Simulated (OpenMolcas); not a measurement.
**BCl2 (SMILES Cl[B]Cl) at 6 levels**

Aim: a comparison of 6 runs (UHF/STO-3G, UHF/def2-TZVP, U-r2SCAN/def2-TZVP, U-revPBE/def2-TZVP, UB3LYP/def2-TZVP, ROMP2/def2-TZVP) of BCl2. 

The results are computed with OpenMolcas 26.06.

## (1) The molecule

BCl2: 3 atoms, total charge 0, spin state doublet. As SMILES, `Cl[B]Cl`. The shape is that of a PBE0-D4/def2-TZVP optimisation.

Bond lengths: Cl1–B2 1.720 Å, B2–Cl3 1.720 Å. Angles: Cl1–B2–Cl3 125.4°.

## (2) Energy and gradient at UHF/STO-3G (run 1)

The input, job.inp:

```
&gateway
baslib=$CurrDir
coord
3
angstrom
Cl       0.371500      -1.525600       0.030000
B       -0.463900      -0.050300      -0.256900
Cl       0.081500       1.511100       0.213700
basis=STO-3G
group=NoSym
&seward
&scf
uhf
spin=2
thresholds=1e-10 1e-07 1e-07 1e-05
prorbitals=1
&alaska
```

The basis set STO-3G is read from a file made from the Basis Set Exchange's data (not shown).

Launch:

```bash
export MOLCAS_MEM=1860
pymolcas job.inp > job.log
```

Output:

```text
--- Start Module: gateway ---
[...]
--- Stop Module: gateway /rc=_RC_ALL_IS_WELL_ ---
[...]
      Basis functions           23
[...]
--- Start Module: scf ---
[...]
       Convergence after  12 Iterations
[...]
::    Total SCF energy                               -933.5313122933
[...]
      Total spin, S                                     0.5018389295
[...]
      Total electronic charge=   39.000000
      Total            charge=   -0.000000
[...]
      Dipole Moment (debye):
      Origin of the operator (angstrom)=    0.1326   -0.0131    0.0703
                   X= -9.5789E-01               Y= -5.9934E-02               Z= -5.2552E-01           Total=  1.0942E+00
      Quadrupole Moment (debye*angstrom):
[...]
--- Stop Module: scf /rc=_RC_ALL_IS_WELL_ ---
--- Start Module: alaska ---
[...]
 *              Molecular gradients               *
 **************************************************
  Irreducible representation: a
 ------------------------------------------------------------------------------------------
                              X                       Y                       Z
 ------------------------------------------------------------------------------------------
  CL1              -1.53375125468092E-02    2.54539697986012E-02   -5.45044564357955E-03
  B2                2.56491857601420E-02    1.56740928713034E-03    1.40674302710826E-02
  CL3              -1.03116732133293E-02   -2.70213790857312E-02   -8.61698462750171E-03
 ------------------------------------------------------------------------------------------
--- Stop Module: alaska /rc=_RC_ALL_IS_WELL_ ---
[...]
```

Wall time 2 s (1 thread of Arm Neoverse V1, shared host); peak memory 0.37 GiB.

## (3) Energy and gradient at UHF/def2-TZVP (run 2)

The input, calc.inp:

```
* BCl2 Hartree-Fock
&GATEWAY
BasLib
$CurrDir
Coord
3
angstrom
Cl       0.371500      -1.525600       0.030000
B       -0.463900      -0.050300      -0.256900
Cl       0.081500       1.511100       0.213700
Basis
def2-TZVP
Group
NoSym
&SEWARD
&SCF
UHF
Spin
2
Thresholds
1e-10 1e-07 1e-07 1e-05
PrOrbitals
1 1
&ALASKA
```

The basis set def2-TZVP is read from a file made from the Basis Set Exchange's data (not shown).

Launch:

```bash
export MOLCAS_MEM=1860
pymolcas calc.inp > calc.log
```

Output:

```text
--- Start Module: gateway ---
[...]
--- Stop Module: gateway /rc=_RC_ALL_IS_WELL_ ---
[...]
      Basis functions          105
[...]
--- Start Module: scf ---
[...]
       Convergence after  15 Iterations
[...]
::    Total SCF energy                               -943.7349277271
[...]
      Total spin, S                                     0.5029015157
[...]
      Total electronic charge=   39.000000
      Total            charge=   -0.000000
[...]
      Dipole Moment (debye):
      Origin of the operator (angstrom)=    0.1326   -0.0131    0.0703
                   X= -1.6461E-02               Y= -1.3131E-03               Z= -9.0625E-03           Total=  1.8837E-02
      Quadrupole Moment (debye*angstrom):
[...]
--- Stop Module: scf /rc=_RC_ALL_IS_WELL_ ---
[...]
--- Start Module: alaska ---
[...]
 *              Molecular gradients               *
 **************************************************
  Irreducible representation: a
 ------------------------------------------------------------------------------------------
                              X                       Y                       Z
 ------------------------------------------------------------------------------------------
  CL1              -3.05297182248321E-03    5.13940137658153E-03   -1.07676485775965E-03
  B2                5.08650961610435E-03    2.96176917446989E-04    2.78807808070702E-03
  CL3              -2.03353779364557E-03   -5.43557829405472E-03   -1.71131322294649E-03
 ------------------------------------------------------------------------------------------
--- Stop Module: alaska /rc=_RC_ALL_IS_WELL_ ---
[...]
```

Wall time 16 s (1 thread of Arm Neoverse V1, shared host); peak memory 0.6 GiB.

Runs 3 to 5 aren't shown in full; the table further down has their settings and results.

## (4) The energy at ROMP2/def2-TZVP (run 6)

The input, run.input:

```
* BCl2 ROMP2
>>> EXPORT MOLCAS_PRINT=2
&GATEWAY
BasLib = $CurrDir
BasisSet
Cl.def2-TZVP....
Cl1 0.371500 -1.525600 0.030000 angstrom
Cl3 0.081500 1.511100 0.213700 angstrom
End of Basis
BasisSet
B.def2-TZVP....
B2 -0.463900 -0.050300 -0.256900 angstrom
End of Basis
&SEWARD
&SCF
UHF
Spin = 2
Thresholds = 1e-10 1e-07 1e-07 1e-05
PrOrbitals = 0
&RASSCF
FileOrb = $Project.UnaOrb
Spin = 2
Nactel = 1 0 0
Inactive = 19
Ras2 = 1
OutOrbitals = Canonical
OrbListing = Few
&CASPT2
IPEA = 0.0
Frozen = 11
```

The basis set def2-TZVP is read from a file made from the Basis Set Exchange's data (not shown).

Launch:

```bash
export MOLCAS_MEM=1860
pymolcas run.input > run.log
```

Output:

```text
--- Start Module: gateway ---
[...]
--- Stop Module: gateway /rc=_RC_ALL_IS_WELL_ ---
[...]
      Basis functions          105
[...]
       Convergence after  15 Iterations
[...]
::    Total SCF energy                               -943.7349277271
[...]
      Total spin, S                                     0.5029015157
[...]
--- Start Module: rasscf ---
[...]
      Number of active orbitals                  1
[...]
      Spin quantum number                      0.5
[...]
      Active orbitals                            1
[...]
      Number of CSFs                             1
[...]
      Number of root(s) required                 1
[...]
      Convergence after  7 iterations
[...]
      printout of CI-coefficients larger than  0.05 for root  1
      energy=    -943.733201
      conf/sym  1     Coeff  Weight
             1  u   1.00000 1.00000
      Natural orbitals and occupation numbers for root  1
      sym 1:   1.000000
      ************************************************************************************************************************
      *                                                    Final results                                                     *
[...]
::    RASSCF root number  1 Total energy:   -943.73320145
[...]
      Total electronic charge=   39.000000
      Total            charge=   -0.000000
[...]
      Dipole Moment (debye):
      Origin of the operator (angstrom)=    0.1326   -0.0131    0.0703
                   X= -3.7205E-02               Y= -2.6056E-03               Z= -2.0443E-02           Total=  4.2531E-02
      Quadrupole Moment (debye*angstrom):
[...]
--- Stop Module: rasscf /rc=_RC_ALL_IS_WELL_ ---
[...]
--- Start Module: caspt2 ---
[...]
 ###    WARNING: User changed nr of frozen orbitals.                         ###
 ###############################################################################
[...]
      E2 (Variational):          -0.4463667744
      Total energy:            -944.1795682282
[...]
      Reference weight:           0.85213
[...]
::    CASPT2 Root  1     Total energy:   -944.17956823
[...]
--- Stop Module: caspt2 /rc=_RC_ALL_IS_WELL_ ---
[...]
```

It took 21 s on 1 thread of Arm Neoverse V1, shared host; peak memory 0.6 GiB.

## (5) All runs side by side

```csv
run,level,integration grid,task,energy (Eh),dipole moment (D),HOMO energy (eV),LUMO energy (eV),wall time
1,UHF/STO-3G,–,gradient,-933.531312,1.09,-8.70,4.73,2 s
2,UHF/def2-TZVP,–,gradient,-943.734928,0.02,-9.87,1.66,16 s
3,U-r2SCAN/def2-TZVP,UltraFine,gradient,-945.214492,0.31,-5.53,-2.75,44 s
4,U-revPBE/def2-TZVP,UltraFine,gradient,-945.114908,0.42,-5.08,-2.84,33 s
5,UB3LYP/def2-TZVP,UltraFine,gradient,-945.318134,0.32,-6.12,-2.45,34 s
6,ROMP2/def2-TZVP,–,energy,-944.179568,–,–,–,21 s
```

## (6) Outcome

| quantity | value |
| --- | --- |
| run 6: total energy | -944.17957 Eh |

In words: Over runs 1, 2, 3, 4, 5 the dipole moment (its size) runs from 0.02 D (UHF/def2-TZVP) to 1.09 D (UHF/STO-3G). Totals of different functionals can't be ranked against each other. In run 1 the basis is minimal, so the values are rough. All runs together took 2.5 min, the longest 44 s.
